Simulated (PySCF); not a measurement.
# ReOF₅− (doublet): EPR parameters

Aim: compute the EPR parameters of ReOF₅− (doublet) (`[O]=[Re@OH6-]([F])([F])([F])([F])[F]`).

Computed with PySCF 2.14.0 and routines of our own; the level stands in each step. Atoms count from 0.

## (1) The system as given

7 atoms, charge -1, multiplicity 2; geometry from: GFN2-xTB.

## (2) Relaxing the molecule at PBE0-D3(BJ)/def2-SVP

The job: settings as JSON, then the geometry in Å.

```
{"job": {"xc": "PBE0", "basis": "def2-SVP", "d3": "d3bj", "grid": 1, "maxiter": 30, "shake": 0.01, "kind": "geom"}, "charge": -1, "multiplicity": 2}
O     -0.324340    -1.498040     0.885720
Re    -0.025580    -0.091330     0.046660
F      1.417000     0.415140     1.162540
F     -1.157530     0.996630     1.092540
F      0.331100     1.411000    -0.863950
F     -1.423450    -0.342270    -1.222650
F      1.216750    -0.920240    -1.150790
```

Run with:

```sh
$ OMP_NUM_THREADS=1 python heavy_run.py task.json out
```

This one command runs all jobs of the session in turn.

Standard output:

```text
step   0  E = -652.00062190  max force = 0.071552
step   1  E = -651.99912138  max force = 0.044503
step   2  E = -652.00827309  max force = 0.043688
step   3  E = -652.00833033  max force = 0.019007
step   4  E = -652.01062747  max force = 0.005631
step   5  E = -652.01089916  max force = 0.004754
step   6  E = -652.01082094  max force = 0.002053
step   7  E = -652.01096073  max force = 0.001125
step   8  E = -652.01097197  max force = 0.000597
step   9  E = -652.01097043  max force = 0.000494
step  10  E = -652.01097252  max force = 0.000136
optimisation converged
```

It took 2.1 min on 1 thread of Arm Neoverse V1, shared host; peak memory 0.49 GiB.

Along the way: (the energy doesn't fall at every step)

```tsv
step	energy from step 0 (eV)	largest force component (eV/Å)
0	0.0000	3.6794
1	0.0408	2.2884
2	-0.2082	2.2465
3	-0.2098	0.9774
4	-0.2723	0.2896
5	-0.2797	0.2445
6	-0.2775	0.1056
7	-0.2813	0.0578
8	-0.2816	0.0307
9	-0.2816	0.0254
10	-0.2817	0.0070
```

Close pairs (by a distance rule), those that changed most:

```tsv
bond	before (Å)	after (Å)	change (Å)
Re1–F4	1.793	1.919	+0.127
O0–Re1	1.665	1.683	+0.018
Re1–F6	1.914	1.899	-0.015
Re1–F3	1.886	1.899	+0.012
Re1–F2	1.893	1.899	+0.007
Re1–F5	1.905	1.899	-0.006
```

The end geometry stands in the next job.

```tsv
at the end point	value
point group (found at 0.08 Å tolerance)	C4v
rotational constants (GHz, main isotopes)	2.008, 2.007, 1.858
⟨S²⟩	0.757
```

## (3) EPR parameters: PBE0/pcH-1 Re:dyall-v2z, spin–orbit

The job: settings as JSON, then the geometry in Å.

```
{"job": {"kind": "hepr", "xc": "PBE0", "basis": {"default": "pcH-1", "Re": "dyall-v2z"}, "rel": "so"}, "charge": -1, "multiplicity": 2}
O     -0.308422    -1.284037     0.643908
Re    -0.015032     0.133205    -0.215909
F      1.513010     0.623326     0.800163
F     -1.091140     1.231759     0.897800
F      0.316654     1.747709    -1.199502
F     -1.487471    -0.085890    -1.394785
F      1.118969    -0.683366    -1.501447
```

Level: PBE0/pcH-1 Re:dyall-v2z EPR parameters from three collinear SCF solutions, X2C with spin-orbit coupling, screened-nuclear two-electron part, Gaussian nuclei, gas phase.

Standard output:

```text
spin-free SCF
coarse grid: 40616 points
cycle   1  E = -17265.5866473083  dE =  1.269e+00  |g| = 2.898e+00  |ddm| = 5.346e+00
cycle   2  E = -17247.7083859020  dE =  1.788e+01  |g| = 9.048e+00  |ddm| = 7.600e+00
cycle   3  E = -17265.5552917897  dE = -1.785e+01  |g| = 3.030e+00  |ddm| = 4.435e+00
cycle   4  E = -17266.4793146287  dE = -9.240e-01  |g| = 2.263e+00  |ddm| = 1.556e+00
cycle   5  E = -17268.1072358594  dE = -1.628e+00  |g| = 6.254e-01  |ddm| = 1.148e+00
cycle   6  E = -17268.0840995398  dE =  2.314e-02  |g| = 6.781e-01  |ddm| = 5.920e-01
cycle   7  E = -17268.2318622596  dE = -1.478e-01  |g| = 1.314e-01  |ddm| = 2.726e-01
cycle   8  E = -17268.2372846262  dE = -5.422e-03  |g| = 4.093e-02  |ddm| = 6.117e-02
cycle   9  E = -17268.2377473974  dE = -4.628e-04  |g| = 1.354e-02  |ddm| = 1.868e-02
cycle  10  E = -17268.2378244768  dE = -7.708e-05  |g| = 2.346e-03  |ddm| = 7.915e-03
cycle  11  E = -17268.2378323180  dE = -7.841e-06  |g| = 1.275e-03  |ddm| = 3.266e-03
final grid: 84824 points
cycle  12  E = -17268.2379304349  dE = -6.977e-05  |g| = 2.922e-02  |ddm| = 3.037e-03
cycle  13  E = -17268.2379204172  dE =  1.002e-05  |g| = 6.228e-03  |ddm| = 3.872e-03
cycle  14  E = -17268.2377994418  dE =  1.210e-04  |g| = 2.036e-02  |ddm| = 1.156e-02
cycle  15  E = -17268.2379340245  dE = -1.346e-04  |g| = 8.825e-04  |ddm| = 8.681e-03
cycle  16  E = -17268.2379343326  dE = -3.081e-07  |g| = 3.100e-04  |ddm| = 4.842e-04
cycle  17  E = -17268.2379346905  dE = -3.578e-07  |g| = 2.855e-04  |ddm| = 1.137e-03
cycle  18  E = -17268.2379347705  dE = -8.007e-08  |g| = 1.137e-04  |ddm| = 6.100e-04
cycle  19  E = -17268.2379347764  dE = -5.868e-09  |g| = 9.552e-06  |ddm| = 1.328e-04
converged SCF energy = -17268.2379347764
two-component SCF, magnetisation along principal axis 1
cycle   1  E = -17260.3015113892  dE = -1.726e+04  |FDS-SDF| = 4.509e+02
cycle   2  E = -17281.3726432784  dE = -2.107e+01  |FDS-SDF| = 1.441e+00
cycle   3  E = -17281.3769819691  dE = -4.339e-03  |FDS-SDF| = 1.185e-01
cycle   4  E = -17281.3769355185  dE =  4.645e-05  |FDS-SDF| = 1.484e-01
cycle   5  E = -17281.3776671536  dE = -7.316e-04  |FDS-SDF| = 3.020e-02
cycle   6  E = -17281.3778404852  dE = -1.733e-04  |FDS-SDF| = 1.684e-02
cycle   7  E = -17281.3779702161  dE = -1.297e-04  |FDS-SDF| = 7.161e-03
cycle   8  E = -17281.3781024168  dE = -1.322e-04  |FDS-SDF| = 6.144e-03
cycle   9  E = -17281.3781650560  dE = -6.264e-05  |FDS-SDF| = 2.381e-03
cycle  10  E = -17281.3781861995  dE = -2.114e-05  |FDS-SDF| = 1.170e-03
cycle  11  E = -17281.3781905976  dE = -4.398e-06  |FDS-SDF| = 5.708e-04
cycle  12  E = -17281.3781911325  dE = -5.349e-07  |FDS-SDF| = 2.504e-04
cycle  13  E = -17281.3781912832  dE = -1.506e-07  |FDS-SDF| = 2.106e-04
cycle  14  E = -17281.3781913142  dE = -3.103e-08  |FDS-SDF| = 1.313e-04
cycle  15  E = -17281.3781913495  dE = -3.528e-08  |FDS-SDF| = 9.161e-05
cycle  16  E = -17281.3781913644  dE = -1.489e-08  |FDS-SDF| = 9.581e-05
cycle  17  E = -17281.3781913764  dE = -1.204e-08  |FDS-SDF| = 5.456e-05
converged, E = -17281.3781913764
two-component SCF, magnetisation along principal axis 2
cycle   1  E = -17260.3015113891  dE = -1.726e+04  |FDS-SDF| = 4.509e+02
cycle   2  E = -17281.3726433146  dE = -2.107e+01  |FDS-SDF| = 1.441e+00
cycle   3  E = -17281.3769819867  dE = -4.339e-03  |FDS-SDF| = 1.185e-01
cycle   4  E = -17281.3769354791  dE =  4.651e-05  |FDS-SDF| = 1.484e-01
cycle   5  E = -17281.3776670902  dE = -7.316e-04  |FDS-SDF| = 3.020e-02
cycle   6  E = -17281.3778403779  dE = -1.733e-04  |FDS-SDF| = 1.684e-02
cycle   7  E = -17281.3779700590  dE = -1.297e-04  |FDS-SDF| = 7.160e-03
cycle   8  E = -17281.3781021418  dE = -1.321e-04  |FDS-SDF| = 6.143e-03
cycle   9  E = -17281.3781646722  dE = -6.253e-05  |FDS-SDF| = 2.378e-03
cycle  10  E = -17281.3781857234  dE = -2.105e-05  |FDS-SDF| = 1.166e-03
cycle  11  E = -17281.3781900760  dE = -4.353e-06  |FDS-SDF| = 5.671e-04
cycle  12  E = -17281.3781905974  dE = -5.214e-07  |FDS-SDF| = 2.458e-04
cycle  13  E = -17281.3781907387  dE = -1.412e-07  |FDS-SDF| = 2.070e-04
cycle  14  E = -17281.3781907676  dE = -2.893e-08  |FDS-SDF| = 1.270e-04
cycle  15  E = -17281.3781907992  dE = -3.158e-08  |FDS-SDF| = 8.848e-05
cycle  16  E = -17281.3781908121  dE = -1.297e-08  |FDS-SDF| = 9.225e-05
cycle  17  E = -17281.3781908238  dE = -1.165e-08  |FDS-SDF| = 5.277e-05
converged, E = -17281.3781908238
two-component SCF, magnetisation along principal axis 3
cycle   1  E = -17260.3015113890  dE = -1.726e+04  |FDS-SDF| = 4.509e+02
cycle   2  E = -17281.3726502782  dE = -2.107e+01  |FDS-SDF| = 1.441e+00
cycle   3  E = -17281.3769947153  dE = -4.344e-03  |FDS-SDF| = 1.185e-01
cycle   4  E = -17281.3769456234  dE =  4.909e-05  |FDS-SDF| = 1.485e-01
cycle   5  E = -17281.3776761672  dE = -7.305e-04  |FDS-SDF| = 3.020e-02
cycle   6  E = -17281.3778459324  dE = -1.698e-04  |FDS-SDF| = 1.685e-02
cycle   7  E = -17281.3779716191  dE = -1.257e-04  |FDS-SDF| = 7.030e-03
cycle   8  E = -17281.3780935272  dE = -1.219e-04  |FDS-SDF| = 6.020e-03
cycle   9  E = -17281.3781471959  dE = -5.367e-05  |FDS-SDF| = 2.170e-03
cycle  10  E = -17281.3781632172  dE = -1.602e-05  |FDS-SDF| = 1.064e-03
cycle  11  E = -17281.3781664843  dE = -3.267e-06  |FDS-SDF| = 5.143e-04
cycle  12  E = -17281.3781668671  dE = -3.828e-07  |FDS-SDF| = 2.064e-04
cycle  13  E = -17281.3781669283  dE = -6.122e-08  |FDS-SDF| = 1.779e-04
cycle  14  E = -17281.3781669391  dE = -1.077e-08  |FDS-SDF| = 6.928e-05
converged, E = -17281.3781669391

g tensor 1.63848 1.63979 1.71442   isotropic 1.66423

Hyperfine (MHz)
atom isotope      a_iso        A1        A2        A3
  0    17O        8.12      -4.36      14.35      14.38
  1  187Re    -1627.89   -2483.15   -1201.73   -1198.80
  2    19F       70.96    -167.79      81.33     299.36
  3    19F       70.96    -167.32      81.37     298.82
  4    19F       -0.17      -3.02      -2.85       5.36
  5    19F       71.20    -167.44      81.49     299.53
  6    19F       71.16    -167.40      81.49     299.38

Field gradients (au) and densities at the nuclei (bohr^-3)
atom        Vxx        Vyy        Vzz        centre      nuclear mean
  0 O      0.3563     0.3620    -0.7182        312.917        312.907
  1 Re     0.4289     0.4449    -0.8738    1549137.133    1433080.550
  2 F     -0.5595    -0.7342     1.2937        451.563        451.543
  3 F     -0.5612    -0.7351     1.2963        451.564        451.544
  4 F     -0.3030    -0.3166     0.6196        451.565        451.545
  5 F     -0.5636    -0.7326     1.2962        451.563        451.543
  6 F     -0.5631    -0.7339     1.2970        451.564        451.544
without picture change
  1 Re                          -1.2436                   3978550.436
```

Wall time 18 min (1 thread of Arm Neoverse V1, shared host); peak memory 1.7 GiB.

In short:

```tsv
quantity	value
g(iso)	1.6642
```

Mulliken spin populations:

```tsv
atom	value (e)
O0	-0.11
Re1	0.91
F2	0.05
F3	0.05
F4	-0.01
F5	0.05
F6	0.05
```

Orbitals, density, ELF and potential are computed afterwards from the orbital file.

ELF in a plane through or near 5 of the atoms.

Ten even steps from '0' (0.00) to '9' (0.86):
```
0000000000000000000000000000
0000000000000000000000000000
0000000000000000000000000000
0000000000000122221000000000
0000000000002578875310000000
0000001221003799898520000000
0000024776301697798520000000
0000247999721247875200000000
0001269757835643210000000000
0000258999625556422454200000
0000024542245545269998520000
0000000000123465387479620000
0000000025787421279997420000
0000000258977961036774200000
0000000258989973001221000000
0000000135788752000000000000
0000000001222210000000000000
0000000000000000000000000000
0000000000000000000000000000
0000000000000000000000000000
```
The map spans 8.7 Å across and 8.7 Å up, centred on the molecule. Atoms in the plane (x, y in Å): Re1 (0.0, 0.0), F2 (1.8, -0.7), F3 (-0.7, -1.8), F5 (-1.8, 0.7), F6 (0.7, 1.8).

On the surface of density 0.002 e/bohr³ the electrostatic potential runs from -5.25 V near F4 to -4.23 V near O0.

The spin density lies nearest to Re1 62 %; O0 9 % (beta excess); 4 F atoms about 7 % each.

## (4) EPR parameters: PBE0/pcH-1 Re:dyall-v2z, spin-free

Settings changed since step 3:

```diff
@@ -1,2 +1,2 @@
-{"job": {"kind": "hepr", "xc": "PBE0", "basis": {"default": "pcH-1", "Re": "dyall-v2z"}, "rel": "so"}, "charge": -1, "multiplicity": 2}
+{"job": {"kind": "hepr", "xc": "PBE0", "basis": {"default": "pcH-1", "Re": "dyall-v2z"}, "rel": "sf"}, "charge": -1, "multiplicity": 2}
 O     -0.308422    -1.284037     0.643908
```

Level: PBE0/pcH-1 Re:dyall-v2z EPR parameters from three collinear SCF solutions, X2C without spin-orbit coupling, Gaussian nuclei, gas phase.

Standard output:

```text
spin-free SCF
coarse grid: 40616 points
cycle   1  E = -17265.5866473083  dE =  1.269e+00  |g| = 2.898e+00  |ddm| = 5.346e+00
cycle   2  E = -17247.7083859020  dE =  1.788e+01  |g| = 9.048e+00  |ddm| = 7.600e+00
cycle   3  E = -17265.5552917897  dE = -1.785e+01  |g| = 3.030e+00  |ddm| = 4.435e+00
cycle   4  E = -17266.4793146287  dE = -9.240e-01  |g| = 2.263e+00  |ddm| = 1.556e+00
cycle   5  E = -17268.1072358594  dE = -1.628e+00  |g| = 6.254e-01  |ddm| = 1.148e+00
cycle   6  E = -17268.0840995398  dE =  2.314e-02  |g| = 6.781e-01  |ddm| = 5.920e-01
cycle   7  E = -17268.2318622596  dE = -1.478e-01  |g| = 1.314e-01  |ddm| = 2.726e-01
cycle   8  E = -17268.2372846262  dE = -5.422e-03  |g| = 4.093e-02  |ddm| = 6.117e-02
cycle   9  E = -17268.2377473974  dE = -4.628e-04  |g| = 1.354e-02  |ddm| = 1.868e-02
cycle  10  E = -17268.2378244768  dE = -7.708e-05  |g| = 2.346e-03  |ddm| = 7.915e-03
cycle  11  E = -17268.2378323180  dE = -7.841e-06  |g| = 1.275e-03  |ddm| = 3.266e-03
final grid: 84824 points
cycle  12  E = -17268.2379304349  dE = -6.977e-05  |g| = 2.922e-02  |ddm| = 3.037e-03
cycle  13  E = -17268.2379204172  dE =  1.002e-05  |g| = 6.228e-03  |ddm| = 3.872e-03
cycle  14  E = -17268.2377994418  dE =  1.210e-04  |g| = 2.036e-02  |ddm| = 1.156e-02
cycle  15  E = -17268.2379340245  dE = -1.346e-04  |g| = 8.825e-04  |ddm| = 8.681e-03
cycle  16  E = -17268.2379343326  dE = -3.081e-07  |g| = 3.100e-04  |ddm| = 4.842e-04
cycle  17  E = -17268.2379346905  dE = -3.578e-07  |g| = 2.855e-04  |ddm| = 1.137e-03
cycle  18  E = -17268.2379347705  dE = -8.007e-08  |g| = 1.137e-04  |ddm| = 6.100e-04
cycle  19  E = -17268.2379347764  dE = -5.868e-09  |g| = 9.552e-06  |ddm| = 1.328e-04
converged SCF energy = -17268.2379347764
two-component SCF, magnetisation along principal axis 1
cycle   1  E = -17268.2379347705  dE = -1.727e+04  |FDS-SDF| = 1.351e-05
cycle   2  E = -17268.2379347704  dE =  1.019e-10  |FDS-SDF| = 1.896e-05
converged, E = -17268.2379347704
two-component SCF, magnetisation along principal axis 2
cycle   1  E = -17268.2379347704  dE = -1.727e+04  |FDS-SDF| = 1.351e-05
cycle   2  E = -17268.2379347708  dE = -3.638e-10  |FDS-SDF| = 1.896e-05
converged, E = -17268.2379347708
two-component SCF, magnetisation along principal axis 3
cycle   1  E = -17268.2379347703  dE = -1.727e+04  |FDS-SDF| = 1.351e-05
cycle   2  E = -17268.2379347706  dE = -2.256e-10  |FDS-SDF| = 1.896e-05
converged, E = -17268.2379347706

g tensor 2.00248 2.00248 2.00298   isotropic 2.00265

Hyperfine (MHz)
atom isotope      a_iso        A1        A2        A3
  0    17O        6.32      -7.42      13.18      13.20
  1  187Re    -1166.43   -1654.23    -922.64    -922.40
  2    19F       61.36     -93.85     -61.63     339.56
  3    19F       61.18     -93.88     -61.70     339.13
  4    19F        4.17      -3.65      -3.38      19.52
  5    19F       61.38     -93.92     -61.67     339.73
  6    19F       61.34     -93.98     -61.77     339.78

Field gradients (au) and densities at the nuclei (bohr^-3)
atom        Vxx        Vyy        Vzz        centre      nuclear mean
  0 O      0.3665     0.3721    -0.7386        312.920        312.910
  1 Re     0.3225     0.3393    -0.6618    1541298.153    1425397.216
  2 F     -0.5457    -0.7546     1.3003        451.560        451.540
  3 F     -0.5474    -0.7555     1.3029        451.561        451.541
  4 F     -0.2993    -0.3131     0.6124        451.564        451.544
  5 F     -0.5499    -0.7530     1.3028        451.560        451.540
  6 F     -0.5493    -0.7543     1.3036        451.561        451.541
without picture change
  1 Re                          -1.0642                   3979111.109
```

Wall time 4.2 min (1 thread of Arm Neoverse V1, shared host); peak memory 1.5 GiB.

In short:

```tsv
quantity	value
g(iso)	2.0027
```

## (5) EPR parameters: PBE0/pcH-1 Re:dyall-v2z, non-relativistic

Settings changed since step 4:

```diff
@@ -1,2 +1,2 @@
-{"job": {"kind": "hepr", "xc": "PBE0", "basis": {"default": "pcH-1", "Re": "dyall-v2z"}, "rel": "sf"}, "charge": -1, "multiplicity": 2}
+{"job": {"kind": "hepr", "xc": "PBE0", "basis": {"default": "pcH-1", "Re": "dyall-v2z"}, "rel": "nr"}, "charge": -1, "multiplicity": 2}
 O     -0.308422    -1.284037     0.643908
```

Level: PBE0/pcH-1 Re:dyall-v2z EPR parameters from three collinear SCF solutions, non-relativistic, Gaussian nuclei, gas phase.

Standard output:

```text
non-relativistic SCF
coarse grid: 40616 points
cycle   1  E = -16356.4892527760  dE = -2.321e+03  |g| = 2.068e+01  |ddm| = 7.255e+00
cycle   2  E = -16332.8754038293  dE =  2.361e+01  |g| = 1.528e+01  |ddm| = 8.504e+00
cycle   3  E = -16146.1527082344  dE =  1.867e+02  |g| = 2.727e+01  |ddm| = 3.184e+01
cycle   4  E = -16359.0701585173  dE = -2.129e+02  |g| = 4.767e+00  |ddm| = 3.141e+01
cycle   5  E = -16341.5261719273  dE =  1.754e+01  |g| = 6.724e+00  |ddm| = 4.095e+00
cycle   6  E = -16360.1335085889  dE = -1.861e+01  |g| = 2.637e+00  |ddm| = 3.629e+00
cycle   7  E = -16356.3137554244  dE =  3.820e+00  |g| = 3.429e+00  |ddm| = 2.387e+00
cycle   8  E = -16361.8381972658  dE = -5.524e+00  |g| = 8.589e-01  |ddm| = 1.865e+00
cycle   9  E = -16361.9741856656  dE = -1.360e-01  |g| = 4.981e-01  |ddm| = 5.066e-01
cycle  10  E = -16362.0442807975  dE = -7.010e-02  |g| = 2.346e-01  |ddm| = 3.145e-01
cycle  11  E = -16362.0534423196  dE = -9.162e-03  |g| = 1.517e-01  |ddm| = 7.190e-02
cycle  12  E = -16362.0601491475  dE = -6.707e-03  |g| = 4.506e-02  |ddm| = 6.207e-02
cycle  13  E = -16362.0607716015  dE = -6.225e-04  |g| = 1.421e-02  |ddm| = 2.425e-02
cycle  14  E = -16362.0608293432  dE = -5.774e-05  |g| = 5.269e-03  |ddm| = 8.804e-03
cycle  15  E = -16362.0608424473  dE = -1.310e-05  |g| = 1.449e-03  |ddm| = 3.858e-03
cycle  16  E = -16362.0608458591  dE = -3.412e-06  |g| = 1.266e-03  |ddm| = 2.424e-03
final grid: 84824 points
cycle  17  E = -16362.0606052353  dE = -1.939e-06  |g| = 2.808e-03  |ddm| = 3.068e-03
cycle  18  E = -16362.0605956397  dE =  9.596e-06  |g| = 6.065e-03  |ddm| = 4.140e-03
cycle  19  E = -16362.0606070679  dE = -1.143e-05  |g| = 2.056e-03  |ddm| = 3.406e-03
cycle  20  E = -16362.0606083743  dE = -1.306e-06  |g| = 1.004e-03  |ddm| = 1.253e-03
cycle  21  E = -16362.0606089611  dE = -5.868e-07  |g| = 2.936e-04  |ddm| = 8.601e-04
cycle  22  E = -16362.0606091302  dE = -1.691e-07  |g| = 2.755e-04  |ddm| = 5.445e-04
cycle  23  E = -16362.0606093635  dE = -2.333e-07  |g| = 9.773e-05  |ddm| = 1.475e-03
cycle  24  E = -16362.0606093670  dE = -3.562e-09  |g| = 2.122e-05  |ddm| = 9.295e-05
converged SCF energy = -16362.0606093670
two-component SCF, magnetisation along principal axis 1
cycle   1  E = -16362.0606093669  dE = -1.636e+04  |FDS-SDF| = 3.002e-05
cycle   2  E = -16362.0606093667  dE =  2.692e-10  |FDS-SDF| = 4.644e-05
converged, E = -16362.0606093667
two-component SCF, magnetisation along principal axis 2
cycle   1  E = -16362.0606093670  dE = -1.636e+04  |FDS-SDF| = 3.002e-05
cycle   2  E = -16362.0606093666  dE =  3.420e-10  |FDS-SDF| = 4.644e-05
converged, E = -16362.0606093666
two-component SCF, magnetisation along principal axis 3
cycle   1  E = -16362.0606093672  dE = -1.636e+04  |FDS-SDF| = 3.002e-05
cycle   2  E = -16362.0606093670  dE =  2.183e-10  |FDS-SDF| = 4.644e-05
converged, E = -16362.0606093670

Hyperfine (MHz)
atom isotope      a_iso        A1        A2        A3
  0    17O        6.65      -7.26      13.58      13.62
  1  187Re     -693.93   -1192.62    -444.72    -444.45
  2    19F       60.03     -99.66     -72.98     352.75
  3    19F       59.87     -99.65     -73.03     352.29
  4    19F        4.64      -3.30      -3.02      20.24
  5    19F       60.07     -99.76     -73.04     353.02
  6    19F       60.03     -99.76     -73.13     352.98

Field gradients (au) and densities at the nuclei (bohr^-3)
atom        Vxx        Vyy        Vzz        centre      nuclear mean
  0 O      0.3973     0.4019    -0.7991        309.466        309.453
  1 Re    -0.2195    -0.2316     0.4512     297875.514     296138.426
  2 F     -0.4501    -0.6521     1.1022        445.053        445.027
  3 F     -0.4523    -0.6535     1.1058        445.054        445.028
  4 F     -0.1906    -0.2054     0.3961        445.061        445.035
  5 F     -0.4544    -0.6506     1.1050        445.053        445.027
  6 F     -0.4542    -0.6522     1.1064        445.054        445.028
```

It took 3.9 min on 1 thread of Arm Neoverse V1, shared host; peak memory 1.4 GiB.

## (6) What came out

```
                                                  quantity                                            value
                                               point group                                              C4v
                      rotational constants (main isotopes)                             2.01, 2.01, 1.86 GHz
      g(iso) (step 3, PBE0/pcH-1 Re:dyall-v2z, spin–orbit)                                           1.6642
      a(iso) (step 3, PBE0/pcH-1 Re:dyall-v2z, spin–orbit)  187Re Re1 -1627.9, 19F F5 71.2, 19F F6 71.2 MHz
       g(iso) (step 4, PBE0/pcH-1 Re:dyall-v2z, spin-free)                                           2.0027
       a(iso) (step 4, PBE0/pcH-1 Re:dyall-v2z, spin-free)  187Re Re1 -1166.4, 19F F5 61.4, 19F F2 61.4 MHz
a(iso) (step 5, PBE0/pcH-1 Re:dyall-v2z, non-relativistic)   187Re Re1 -693.9, 19F F5 60.1, 19F F2 60.0 MHz
```

**Reading.** The optimisation took 10 steps and gained 0.282 eV; among the close pairs (by a distance rule), Re1–F4 changed most, from 1.793 to 1.919 Å. Without spin-orbit coupling g stays near the free electron's, so those rows hold no g shift.
